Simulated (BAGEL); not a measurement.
# C4H9Cl (2-chlorobutane) at PBE0/cc-pVDZ (density fitting with cc-pvqz-jkfit)

Aim: the energy change on altering one bond length of C4H9Cl (2-chlorobutane) at PBE0/cc-pVDZ (density fitting with cc-pvqz-jkfit), from 2 runs. 

Program for the calculation: BAGEL 1.2.2.

3 further runs of the same task are left out: 2 that didn't finish, 1 set aside as unsound or not needed.

## (1) The molecule

C4H9Cl has 14 atoms, charge 0, and is taken as a singlet. As SMILES, `CCC(C)Cl`. The coordinates come from a PBE0-D4/def2-TZVP relaxation. This is one conformer, not always the lowest.

Bond lengths: C1–C2 1.516 Å, C2–C3 1.515 Å, C3–C4 1.510 Å, C3–Cl5 1.805 Å, C1–H6 1.092 Å, C1–H7 1.091 Å, C1–H8 1.094 Å, C2–H9 1.097 Å, C2–H10 1.095 Å, C3–H11 1.093 Å, C4–H12 1.094 Å, C4–H13 1.092 Å, C4–H14 1.090 Å. Some angles: C1–C2–C3 114.5°, C2–C3–C4 113.1°, C2–C3–Cl5 110.0°, C4–C3–Cl5 108.9°, C1–C2–H9 109.7°, C1–C2–H10 110.5°, C3–C2–H9 106.6°, C3–C2–H10 108.6°, C2–C1–H6 110.9°, C2–C1–H7 111.1°.

## (2) A single-point energy at PBE0/cc-pVDZ (density fitting with cc-pvqz-jkfit)

calc.json

```json
{ "bagel" : [

{
  "title" : "molecule",
  "basis" : "cc-pvdz.json",
  "df_basis" : "cc-pvqz-jkfit",
  "angstrom" : true,
  "geometry" : [
    { "atom" : "C", "xyz" : [   -0.898350,    1.693310,    0.352980 ] },
    { "atom" : "C", "xyz" : [    0.152250,    0.603810,    0.447270 ] },
    { "atom" : "C", "xyz" : [   -0.121750,   -0.611390,   -0.415580 ] },
    { "atom" : "C", "xyz" : [    0.878330,   -1.723800,   -0.207410 ] },
    { "atom" : "Cl", "xyz" : [   -0.120760,   -0.144680,   -2.159400 ] },
    { "atom" : "H", "xyz" : [   -0.659980,    2.522130,    1.022450 ] },
    { "atom" : "H", "xyz" : [   -0.965140,    2.086800,   -0.662610 ] },
    { "atom" : "H", "xyz" : [   -1.885540,    1.313510,    0.630810 ] },
    { "atom" : "H", "xyz" : [    0.222130,    0.245090,    1.481460 ] },
    { "atom" : "H", "xyz" : [    1.139670,    0.999590,    0.188160 ] },
    { "atom" : "H", "xyz" : [   -1.136720,   -0.973550,   -0.235740 ] },
    { "atom" : "H", "xyz" : [    0.845260,   -2.056610,    0.834090 ] },
    { "atom" : "H", "xyz" : [    1.890510,   -1.377260,   -0.426300 ] },
    { "atom" : "H", "xyz" : [    0.660080,   -2.576950,   -0.850190 ] }
  ]
},
{
  "title" : "ks",
  "xc_func" : "pbe0"
},
{
  "title" : "print",
  "file" : "orbitals.molden",
  "orbitals" : true
}

]}
```

The basis set cc-pVDZ is read from a file made from the Basis Set Exchange's data (not shown).

The run is started by

```sh
$ BAGEL_NUM_THREADS=1 BAGEL calc.json > calc.out
```

The program printed:

```text
* using 1 threads per process

  ===============================================================
  ===============================================================

  *** Geometry ***

  { "atom" : "C", "xyz" : [     -1.697635,      3.199892,      0.667036 ] },
  { "atom" : "C", "xyz" : [      0.287711,      1.141036,      0.845218 ] },
  { "atom" : "C", "xyz" : [     -0.230074,     -1.155360,     -0.785332 ] },
  { "atom" : "C", "xyz" : [      1.659803,     -3.257510,     -0.391948 ] },
  { "atom" : "Cl", "xyz" : [     -0.228203,     -0.273406,     -4.080675 ] },
  { "atom" : "H", "xyz" : [     -1.247181,      4.766135,      1.932150 ] },
[... 6 lines of this table left out ...]
  { "atom" : "H", "xyz" : [      3.572546,     -2.602644,     -0.805590 ] },
  { "atom" : "H", "xyz" : [      1.247370,     -4.869730,     -1.606626 ] },

  Number of auxiliary basis functions:     1031

  Since a DF basis is specified, we compute 2- and 3-index integrals:
    o Being stored without compression. Storage requirement is 0.117 GB

  Number of basis functions:      119
  Number of electrons      :       50

    * METHOD: MOLECULE                             1.40

  *** Kohn-Sham DFT ***

    * Removing 29972 points whose weight is below 1.00e-10
    * Grid points: 178712

  === Nuclear Repulsion ===
   234.9782318530

       - DIIS with orbital gradients will be used.

  === KS iteration (pbe0 / cc-pvdz.json) ===
      0       -544.61197697          0.09072178           1.09
      1       -440.90073141          0.17630161           1.10
      2       -520.63778053          0.09896628           1.09
      3       -572.90984142          0.13362968           1.11
      4       -596.82359210          0.08288075           1.09
      5       -580.74404820          0.13247053           1.09
[... 17 lines of this table left out ...]
     23       -617.71899634          0.00000003           1.08
     24       -617.71899634          0.00000001           1.12
    * SCF iteration converged.

    * Permanent dipole moment:
           (   -0.045721,     0.173261,    -0.811520) a.u.

    * METHOD: KS                                  28.94

    * METHOD: PRINT                                0.02

  ===============================================================
```

Run time: 31 s. Hardware: 1 thread of Arm Neoverse V2, shared host; peak memory 0.97 GiB.

## (3) The distorted shape, same level

input.json

```json
{ "bagel" : [

{
  "title" : "molecule",
  "basis" : "cc-pvdz.json",
  "df_basis" : "cc-pvqz-jkfit",
  "angstrom" : true,
  "geometry" : [
    { "atom" : "C", "xyz" : [      -0.898647,       1.553285,       0.876171 ] },
    { "atom" : "C", "xyz" : [       0.151953,       0.463785,       0.970461 ] },
    { "atom" : "C", "xyz" : [      -0.122047,      -0.751415,       0.107611 ] },
    { "atom" : "C", "xyz" : [       0.878033,      -1.863825,       0.315781 ] },
    { "atom" : "Cl", "xyz" : [      -0.120760,      -0.144680,      -2.159400 ] },
    { "atom" : "H", "xyz" : [      -0.660277,       2.382105,       1.545641 ] },
    { "atom" : "H", "xyz" : [      -0.965437,       1.946775,      -0.139419 ] },
    { "atom" : "H", "xyz" : [      -1.885837,       1.173485,       1.154001 ] },
    { "atom" : "H", "xyz" : [       0.221833,       0.105065,       2.004651 ] },
    { "atom" : "H", "xyz" : [       1.139373,       0.859565,       0.711351 ] },
    { "atom" : "H", "xyz" : [      -1.137017,      -1.113575,       0.287451 ] },
    { "atom" : "H", "xyz" : [       0.844963,      -2.196635,       1.357281 ] },
    { "atom" : "H", "xyz" : [       1.890213,      -1.517285,       0.096891 ] },
    { "atom" : "H", "xyz" : [       0.659783,      -2.716975,      -0.326999 ] }
  ]
},

{
  "title" : "ks",
  "xc_func" : "pbe0"
},

{
  "title" : "print",
  "file" : "orbitals.molden",
  "orbitals" : true
}

]}
```

The basis set cc-pVDZ is read from a file made from the Basis Set Exchange's data (not shown).

The run is started by

```sh
$ BAGEL_NUM_THREADS=1 BAGEL input.json > input.out
```

The program printed:

```text
* using 1 threads per process

  ===============================================================
  ===============================================================

  *** Geometry ***

  { "atom" : "C", "xyz" : [     -1.698197,      2.935283,      1.655723 ] },
  { "atom" : "C", "xyz" : [      0.287150,      0.876427,      1.833906 ] },
  { "atom" : "C", "xyz" : [     -0.230635,     -1.419969,      0.203355 ] },
  { "atom" : "C", "xyz" : [      1.659242,     -3.522119,      0.596740 ] },
  { "atom" : "Cl", "xyz" : [     -0.228203,     -0.273406,     -4.080675 ] },
  { "atom" : "H", "xyz" : [     -1.247743,      4.501526,      2.920838 ] },
[... 6 lines of this table left out ...]
  { "atom" : "H", "xyz" : [      3.571985,     -2.867253,      0.183097 ] },
  { "atom" : "H", "xyz" : [      1.246809,     -5.134339,     -0.617939 ] },

  Number of auxiliary basis functions:     1031

  Since a DF basis is specified, we compute 2- and 3-index integrals:
    o Being stored without compression. Storage requirement is 0.117 GB

  Number of basis functions:      119
  Number of electrons      :       50

    * METHOD: MOLECULE                             1.42

  *** Kohn-Sham DFT ***

    * Removing 29069 points whose weight is below 1.00e-10
    * Grid points: 179615

  === Nuclear Repulsion ===
   217.5109180277

       - DIIS with orbital gradients will be used.

  === KS iteration (pbe0 / cc-pvdz.json) ===
      0       -546.68882393          0.08330290           1.12
      1       -443.12367501          0.16886023           1.08
      2       -513.40031584          0.08908947           1.10
      3       -575.84901465          0.13067369           1.11
      4       -597.34275538          0.07619624           1.07
      5       -590.48283143          0.10088981           1.09
[... 16 lines of this table left out ...]
     22       -617.67469049          0.00000002           1.13
     23       -617.67469049          0.00000001           1.12
    * SCF iteration converged.

    * Permanent dipole moment:
           (   -0.137417,     0.355453,    -1.650229) a.u.

    * METHOD: KS                                  27.97

    * METHOD: PRINT                                0.02

  ===============================================================
```

Run time: 30 s. Hardware: 1 thread of Arm Neoverse V2, shared host; peak memory 0.97 GiB.

## (4) What came out

Level: PBE0/cc-pVDZ (density fitting with cc-pvqz-jkfit).

| quantity | value |
| --- | --- |
| first shape: total energy | -617.71900 Eh |
| first shape: dipole moment | 2.11 D |
| first shape: HOMO energy | -8.12 eV |
| first shape: LUMO energy | 1.28 eV |
| first shape: HOMO–LUMO gap | 9.40 eV |
| distorted shape: total energy | -617.67469 Eh |
| distorted shape: dipole moment | 4.30 D |
| distorted shape: HOMO energy | -7.69 eV |
| distorted shape: LUMO energy | -2.23 eV |
| distorted shape: HOMO–LUMO gap | 5.47 eV |
| energy change with the C3–Cl5 bond stretched from 1.805 to 2.347 Å | 1.206 eV |

**Reading.** With the C3–Cl5 bond stretched from 1.805 to 2.347 Å the energy rises by 1.21 eV (28 kcal/mol). The first shape isn't relaxed at this level, so the change isn't measured from a minimum.
